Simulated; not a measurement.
Consider vertical energies of changing the electron count of C₂H₃ClFN, SMILES NC=C(F)Cl (unnamed code through its Python package).

The script, `ip.py`:
```python
"""Vertical ionisation energy and electron affinity of C2H3ClFN."""

import logging
import sys

import dft as az

logging.basicConfig(stream=sys.stdout, format="[%(levelname)s] %(message)s")
logger = logging.getLogger("dft_job")
logger.setLevel(logging.INFO)


def energy(molecule, charge=0, unpaired=0):
    calc = (
        molecule.calculation()
        .basis(gaussian="def2-SVPD")
        .functional("PBE0", dispersion="d4")
    )
    if charge:
        calc = calc.charge(charge)
    if unpaired:
        calc = calc.spin("collinear", total=unpaired)
    report = calc.run(threads=1, backend="cpu").report
    if report["published_state_doubts"]:
        print("  doubts:", report["published_state_doubts"])
    return report["free_energy_ev"]

geometry_ang = [
    ("N", (0.0407, 0.9071, 0.9452)),
    ("C", (-0.4377, 0.0972, -0.0649)),
    ("C", (0.2811, -0.6626, -0.8853)),
    ("F", (1.7321, -0.6446, -0.7357)),
    ("Cl", (-0.3992, -1.6785, -2.087)),
    ("H", (-0.6354, 1.0114, 1.7325)),
    ("H", (0.9898, 0.7997, 1.2103)),
    ("H", (-1.4792, 0.1131, -0.1709)),
]
molecule = az.Crystal.molecule()
for symbol, xyz in geometry_ang:
    molecule = molecule.atom(symbol, xyz)

# total-energy differences at one geometry
parent = energy(molecule, 0, 0)
cation = energy(molecule, 1, 1)
logger.info(f"E(N)   = {parent:.5f} eV")
logger.info(f"E(N-1) = {cation:.5f} eV  (1 unpaired)")
logger.info(f"vertical ionisation energy {cation - parent:.3f} eV")
anion = energy(molecule, -1, 1)
logger.info(f"E(N+1) = {anion:.5f} eV  (1 unpaired)")
logger.info(f"vertical electron affinity {parent - anion:.3f} eV" + ("" if anion < parent else " (unbound in this basis)"))
logger.info(f"fundamental gap IP - EA = {cation + anion - 2 * parent:.3f} eV")
```

What does it cost to change the electron count at this fixed geometry?

At this unrelaxed geometry removing an electron costs 8.53 eV and an added one is unbound in this basis (by 1.48 eV).

What the script printed:

```console
$ python ip.py
[INFO] E(N)   = -18832.41667 eV
[INFO] E(N-1) = -18823.88354 eV  (1 unpaired)
[INFO] vertical ionisation energy 8.533 eV
[INFO] E(N+1) = -18830.93348 eV  (1 unpaired)
[INFO] vertical electron affinity -1.483 eV (unbound in this basis)
[INFO] fundamental gap IP - EA = 10.016 eV
```

Notes:
- The settings weren't tested for convergence.
- The geometry is a force-field or estimated start, not a minimum of this method, and the basis set is short of its limit. All parts are taken at fixed geometry, without zero-point energy. At an unrelaxed start these energies can be a whole eV from those at the minimum, and a small affinity can change sign.
- A negative electron affinity means that the anion is unbound here; its size hangs on the basis and tends to about zero as the basis grows, and so does its part in any gap built on it.
- Hardware and time: 25 s on 1 thread of Intel(R) Xeon(R) Processor @ 2.30GHz, with other jobs on the host, peak memory 0.48 GiB.
